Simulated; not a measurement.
Relaxation of methane (multiplicity 1). Method: PBE/6-31G*, unrestricted.

Input:
```yaml
crystal:
  periodic: [false, false, false]
  atoms:
    - { symbol: C, position_ang: [0.0316, 0.0336, -0.0062] }
    - { symbol: H, position_ang: [-0.7383, -0.2838, -0.7465] }
    - { symbol: H, position_ang: [0.123, 1.0544, 0.0005] }
    - { symbol: H, position_ang: [-0.3529, -0.3318, 0.9583] }
    - { symbol: H, position_ang: [0.9366, -0.4723, -0.2061] }
basis:
  gaussian: { orbitals: "6-31G*" }
hamiltonian:
  xc: pbe
magnetization:
  spin_polarized: true
  initial_magnetization: 0
relax:
  f_tol: 0.004
  max_steps: 150
  escape_saddle: false
```

Output:

```
[...]
integrals: 0.00 GiB planned
297 factors; integrals over basis functions are off by at most 3.8e-4 eV
mean field: 0.06 GiB planned
mean field evaluation 1: about -1095.3340 eV, gradient 3.3e1 eV
mean field evaluation 2: about -1091.1192 eV, gradient 4.1e1 eV
mean field evaluation 4: about -1100.3941 eV, gradient 1.1e-1 eV
mean field evaluation 8: about -1100.3919 eV, gradient 1.8e-3 eV
mean field -1100.39189048 eV, -40.4386561027 hartree, gradient 3.2e-5 eV, S^2 0.000000; 0 other end points of the search recorded, 0 dependent functions left out
the calculation of the forces begins
reference -1100.39190341 eV, -40.4386565780 hartree; 5, 5 occupied and 18, 18 virtual orbitals, 297 factors
relax step   1: F+E_penalty+E_count = -1100.39189048 eV  Δ(F+E_penalty+E_count) = +0.000e0 eV  max|allowed force component| = 2.978e0 eV/Å  Δτ_max = 0.0000 Å  (20 SCF iters, accepted)
these checks for a lower state are left out or cut short: starts, cluster_reference, orbital_swaps, neighbouring_geometries, increment
integrals: 0.00 GiB planned
297 factors; integrals over basis functions are off by at most 4.2e-4 eV
mean field: 0.06 GiB planned
mean field evaluation 16: about -1100.5380 eV, gradient 2.2e-5 eV
mean field -1100.53799866 eV, -40.4440254793 hartree, gradient 2.3e-5 eV, S^2 0.000000; 0 other end points of the search recorded, 0 dependent functions left out
the calculation of the forces begins
reference -1100.53801161 eV, -40.4440259553 hartree; 5, 5 occupied and 18, 18 virtual orbitals, 297 factors
relax step   2: F+E_penalty+E_count = -1100.53799866 eV  Δ(F+E_penalty+E_count) = -1.461e-1 eV  max|allowed force component| = 8.558e-1 eV/Å  Δτ_max = 0.0328 Å  (19 SCF iters, accepted)
these checks for a lower state are left out or cut short: starts, cluster_reference, orbital_swaps, neighbouring_geometries, increment
integrals: 0.00 GiB planned
297 factors; integrals over basis functions are off by at most 4.5e-4 eV
mean field: 0.06 GiB planned
mean field -1100.55399958 eV, -40.4446135022 hartree, gradient 1.1e-5 eV, S^2 0.000000; 0 other end points of the search recorded, 0 dependent functions left out
the calculation of the forces begins
reference -1100.55401256 eV, -40.4446139792 hartree; 5, 5 occupied and 18, 18 virtual orbitals, 297 factors
relax step   3: F+E_penalty+E_count = -1100.55399958 eV  Δ(F+E_penalty+E_count) = -1.600e-2 eV  max|allowed force component| = 1.125e-1 eV/Å  Δτ_max = 0.0175 Å  (20 SCF iters, accepted)
these checks for a lower state are left out or cut short: starts, cluster_reference, orbital_swaps, neighbouring_geometries, increment
integrals: 0.00 GiB planned
297 factors; integrals over basis functions are off by at most 4.5e-4 eV
mean field: 0.06 GiB planned
mean field -1100.55418804 eV, -40.4446204282 hartree, gradient 4.0e-5 eV, S^2 0.000000; 0 other end points of the search recorded, 0 dependent functions left out
the calculation of the forces begins
reference -1100.55420103 eV, -40.4446209052 hartree; 5, 5 occupied and 18, 18 virtual orbitals, 297 factors
relax step   4: F+E_penalty+E_count = -1100.55418804 eV  Δ(F+E_penalty+E_count) = -1.885e-4 eV  max|allowed force component| = 2.125e-3 eV/Å  Δτ_max = 0.0024 Å  (16 SCF iters, accepted)
integrals: 0.00 GiB planned
297 factors; integrals over basis functions are off by at most 4.5e-4 eV
mean field: 0.06 GiB planned
mean field evaluation 32: about -1100.5576 eV, gradient 2.7e-2 eV
mean field -1100.55418804 eV, -40.4446204282 hartree, gradient 4.0e-5 eV, S^2 0.000000; 1 other end points of the search recorded, 0 dependent functions left out
the calculation of the forces begins
reference -1100.55420103 eV, -40.4446209052 hartree; 5, 5 occupied and 18, 18 virtual orbitals, 297 factors
Total energy: -1100.55420103 eV, -40.4446209052 hartree
Atom 0 at    -0.000062     0.000110     0.000027 Å, force     0.002125    -0.001719    -0.001644 eV/Å
Atom 1 at    -0.736434    -0.282267    -0.767294 Å, force     0.000611     0.001579     0.001061 eV/Å
Atom 2 at     0.128366     1.092939     0.000971 Å, force    -0.001202    -0.001908     0.000085 eV/Å
Atom 3 at    -0.355644    -0.328487     0.988083 Å, force    -0.000158     0.001012     0.000024 eV/Å
Atom 4 at     0.963775    -0.482194    -0.221788 Å, force    -0.001376     0.001035     0.000475 eV/Å
Dipole moment:     0.000020    -0.000038    -0.000002 e Å
```

Vibrations at the relaxed geometry, end of the output:

```
mean field: 0.06 GiB planned
mean field evaluation 160: about -1100.5542 eV, gradient 3.2e-2 eV
mean field -1100.55417211 eV, -40.4446198424 hartree, gradient 5.2e-6 eV, S^2 0.000000; 0 other end points of the search recorded, 0 dependent functions left out
the calculation of the forces begins
reference -1100.55418511 eV, -40.4446203205 hartree; 5, 5 occupied and 18, 18 virtual orbitals, 297 factors
Total energy: -1100.55420329 eV, -40.4446209885 hartree
Atom 0 at    -0.000062     0.000110     0.000027 Å, force     0.002120    -0.001728    -0.001669 eV/Å
Atom 1 at    -0.736434    -0.282267    -0.767294 Å, force     0.000636     0.001591     0.001088 eV/Å
Atom 2 at     0.128365     1.092939     0.000971 Å, force    -0.001205    -0.001934     0.000088 eV/Å
Atom 3 at    -0.355644    -0.328487     0.988083 Å, force    -0.000149     0.001020     0.000008 eV/Å
Atom 4 at     0.963775    -0.482194    -0.221788 Å, force    -0.001401     0.001050     0.000485 eV/Å
Dipole moment:     0.000020    -0.000039    -0.000002 e Å
Vibrations: 1323.12 1323.28 1323.38 1549.28 1549.30 2993.07 3113.50 3113.70 3113.97 cm⁻¹, zero-point energy 1.202808 eV
```

Outcome: the intended bonds are there; minimum. No other multiplicity that converged ends lower. <S²> = 0.00. Bonds are judged by distance (1.2 times the sum of covalent radii, 1.32 for bridging hydrogen, 1.5 where pieces are held stiffly; atoms across a flat four-ring of two O, N, S or halogen bridges, and doubly bridged s-block atoms, are not joined).
